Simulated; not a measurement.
Calculated with an electronic-structure code (gas phase, PBE0-D4/def2-TZVP geometries, no zero-point term in ΔE). CBS: MP2 limit from def2 TZ/QZ plus the TZ coupled-cluster correction, frozen cores. This one scheme is used for every species. Functionals use def2-TZVPP. Triplets are unrestricted, without spin–orbit coupling. One conformer a species, not always the lowest.

Reaction (formal loss of a carbene): `C=C(C)C(=O)Cl` → `C=CC(=O)Cl` + `[CH2]` (triplet)

```csv
level,ΔE (kcal/mol),difference from CCSD(T)/CBS
PBE-D4,108.4,1.6
revPBE-D4,105.4,-1.4
BLYP-D4,104.6,-2.2
r2SCAN-D4,101.6,-5.2
ωB97X-V,109.2,2.4
ωB97M-V,107.3,0.5
PBE,106.5,-0.3
BLYP,100.4,-6.4
r2SCANh,100.6,-6.2
r2SCAN0,100.0,-6.8
RPA@PBE/def2-TZVPP,102.3,-4.5
HF/def2-TZVPP,69.5,-37.3
MP2/def2-TZVPP,107.9,1.1
CCSD(T)/def2-TZVPP,104.1,-2.7
HF/CBS(def2),69.5,-37.3
MP2/CBS(def2),110.6,3.8
CCSD(T)/CBS,106.8,0
```

Largest T1 diagnostic among the species: 0.015.

In def2-TZVPP, CCSD(T) changes the Hartree–Fock value by +34.6 kcal/mol (the triples alone add +3.1 kcal/mol) and MP2 changes it by +38.4 kcal/mol. The D4 term adds +3.1 kcal/mol with B3LYP and +1.7 kcal/mol with PBE0; it sums over pairs of atoms, weighted by their polarisabilities, and B3LYP, whose exchange is more repulsive, gets the larger term.

B3LYP here is the variant with VWN-RPA as its local correlation; programs differ in this.

CCSD(T)/CBS has its own doubt, a few kJ/mol and more with outer-core shells, so smaller differences from it don't rank the levels.

Wall times of runs on species here (3 to 11 atoms): revPBE-D4/def2-TZVPP single point (3 runs), 0.46 to 2.1 s each; PBE0-D4/def2-TZVPP single point (3 runs), 0.5 to 2.8 s each; wB97M-V/def2-TZVPP single point (3 runs), 1.6 to 10 s each; PBE0-D4/def2-TZVP vibrational analysis (3 runs), 1.9 s to 2.8 min each. They ran on 2 to 4 threads of various AMD EPYC and Arm Neoverse processors. The hosts were shared, and the program was a development build.
